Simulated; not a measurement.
Atom: selenium atom, Se, net charge 0, triplet state.

Wanted: electron affinity (to the doublet state of charge -1; a negative value means that the extra electron is unbound and the number depends on the basis; each state is the SCF solution reached for its spin), in eV. Correlated levels leave the core frozen unless marked. Open shells are spin-unrestricted. Spin-orbit coupling is left out. The frozen core is the preceding noble-gas configuration, with the filled d and f shells of earlier blocks. No relativistic terms. Anions need diffuse functions: aug- sets have them; def2-D sets add few. CBS marks a two-point X^-3 extrapolation of the correlation energy; Hartree-Fock from the larger set. The bracket is a focal-point correction in the basis named.

```
level                                                        program  electron affinity (eV)
-----------------------------------------------------------  -------  ----------------------
r2SCAN/def2-TZVPD                                            unnamed                    2.11
B3LYP/def2-TZVPD                                             unnamed                    2.20
MP2/CBS(aug-cc-pVTZ,aug-cc-pVQZ)                             unnamed                    2.04
SCS-MP2/def2-TZVPPD                                          unnamed                    1.84
SCS-MP2/aug-cc-pVQZ                                          unnamed                    1.99
CCSD/aug-cc-pVTZ                                             unnamed                    1.87
CCSD/aug-cc-pVQZ                                             unnamed                    1.95
CCSD(T)/def2-TZVPPD                                          unnamed                    1.88
RI-MP2/CBS(def2-TZVPPD,def2-QZVPPD)+[CCSD(T)-MP2]/def2-SVPD  unnamed                    2.03
CCSD(T)/CBS(aug-cc-pVTZ,aug-cc-pVQZ)                         unnamed                    2.10
```

The program is a code for electronic structure.
